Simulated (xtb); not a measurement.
Harmonic IR lines of one isomer of C4H6, unscaled. All values below come from GFN2-xTB (xtb).

| wavenumber (cm⁻¹) | relative intensity |
|---|---|
| 881 | 32 |
| 947 | 6.7 |
| 1055 | 6.2 |
| 1113 | 26 |
| 1896 | 42 |
| 3065 | 26 |
| 3072 | 46 |
| 3082 | 100 |
| 3098 | 57 |

Q: Name which structure gives these lines.
A) `CC#CC`
B) `C=C1CC1`
C) `C=CC=C`
D) `C1[C@H]2C[C@@H]12`

A: B, `C=C1CC1`
